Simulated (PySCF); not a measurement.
**N2 (nitrogen): B3LYP/STO-6G**

Aim: the vertical singlet–triplet gap of N2 (nitrogen) at B3LYP/STO-6G, from 2 runs. The job is set up through a Python script.

Program for the calculation: PySCF 2.14.0.

17 further runs of the same task are left out: 6 that didn't finish, 11 set aside as unsound or not needed.

## 1. The structure to begin with

The species is N2 (2 atoms), meant as a singlet with charge 0. SMILES: `N#N`. The coordinates come from a PBE0-D4/def2-TZVP relaxation.

Bond lengths: N1–N2 1.090 Å.

## 2. The energy at B3LYP/STO-6G

Contents of input.py:

```python
from pyscf import gto, dft

mol = gto.Mole()
mol.atom = 'N 0.465500 -0.150300 0.239800; N -0.465500 0.150300 -0.239800'
mol.verbose = 3
mol.max_memory = 1860
mol.basis = 'sto-6g'
mol.build()

mf = dft.RKS(mol, xc='b3lyp')
mf.conv_tol = 1e-10
mf.grids.level = 5
mf.kernel()
if not mf.converged:
    mf = mf.newton().run(mf.mo_coeff, mf.mo_occ)

etot = mf.e_tot
print('E = %.10f Eh' % etot)
```

Run with:

```console
$ OMP_NUM_THREADS=1 python input.py
```

What it wrote:

```text
converged SCF energy = -109.089545278325
E = -109.0895452783 Eh
```

Run time: 0.88 s. Hardware: 1 thread of Intel Xeon 6975P-C (Granite Rapids), shared host; peak memory 0.15 GiB.

## 3. The triplet

Contents of geometry.xyz:

```xyz
2

N      0.465500    -0.150300     0.239800
N     -0.465500     0.150300    -0.239800
```

Contents of job.py:

```python
from pyscf import gto, dft

mol = gto.M(
    atom='geometry.xyz',
    spin=2,
    max_memory=1860,
    verbose=3,
    basis='sto-6g',
    charge=0,
)

mf = dft.UKS(mol, xc='b3lyp')
mf.conv_tol = 1e-10
mf.grids.level = 5
mf.kernel()
if not mf.converged:
    mf = mf.newton().run(mf.mo_coeff, mf.mo_occ)

e_tot = mf.e_tot
print('E = %.10f Eh' % e_tot)
```

Run with:

```console
$ OMP_NUM_THREADS=1 python job.py
```

What it wrote:

```text
WARN: HOMO 0.0331989136607387 >= LUMO -0.334251199358076

WARN: HOMO -0.0718349178049685 >= LUMO -0.221448850555238

WARN: HOMO -0.0674546105562507 >= LUMO -0.218278918097965

WARN: HOMO -0.0673760116788982 >= LUMO -0.217976035825336

WARN: HOMO -0.0673805744410039 >= LUMO -0.217975389579883

WARN: HOMO -0.0673805694510133 >= LUMO -0.217975203318088

converged SCF energy = -108.815028656688  <S^2> = 2.0009562  2S+1 = 3.0006374
E = -108.8150286567 Eh
```

It took 1.5 s on 1 thread of Intel Xeon 6975P-C (Granite Rapids), shared host; peak memory 0.15 GiB.

## 4. Summary of results

Level: B3LYP/STO-6G.

| quantity | value |
| --- | --- |
| singlet: total energy | -109.08955 Eh |
| singlet: dipole moment | 0.00 D |
| singlet: HOMO energy | -9.62 eV |
| singlet: LUMO energy | 1.21 eV |
| singlet: HOMO–LUMO gap | 10.83 eV |
| triplet: total energy | -108.81503 Eh |
| triplet: dipole moment | 0.00 D |
| triplet: HOMO energy (highest over α and β) | -1.83 eV |
| triplet: ⟨S²⟩ | 2.001 |
| vertical energy of the triplet above the singlet | 7.470 eV |

At this shape the triplet lies 7.47 eV (721 kJ/mol) above the singlet. In a minimal basis such a difference can be off by several eV, whatever the method.
